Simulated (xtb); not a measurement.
acetic acid (C$_{2}$H$_{4}$O$_{2}$), singlet, geometry from GFN2-xTB. Base run: GFN1-xTB run with xtb.

Geometry (Å):
```xyz
8

C     -0.0032     0.1550     0.0021
O      0.1704     1.3424     0.0169
O     -1.2275    -0.3921     0.0036
H     -1.9074     0.2994     0.0178
C      1.0704    -0.8941    -0.0198
H      2.0477    -0.4226    -0.0205
H      0.9630    -1.5343     0.8524
H      0.9503    -1.5106    -0.9073
```
Charge 0, spin multiplicity 1.
All else is at xtb's defaults.
Base energy -15.80063 Eh.

The base run was repeated with changes; each row names its change, and settings that it needs were set with it.

| change | ΔE vs base (eV) | SCF cycles | dipole (D) |
|---|---|---|---|
| base | 0.00 | 11 | 2.19 |
| charge = 0; multiplicity = 3 | 6.32 | 10 | 1.78 |
| charge = 0; multiplicity = 5 | 17.11 | 31 | 1.33 |
| charge = -1; multiplicity = 2 | -2.53 | 15 | - |
| charge = 1; multiplicity = 2 | 17.14 | 11 | - |
| charge = 2; multiplicity = 1 | 42.29 | 20 | - |
| charge = 1; multiplicity = 4 | 24.65 | 19 | - |

All states are at the same geometry, so the differences are vertical. In GFN-xTB differences between charges lack an empirical shift and aren't ionisation energies, and spin states lack spin polarisation.
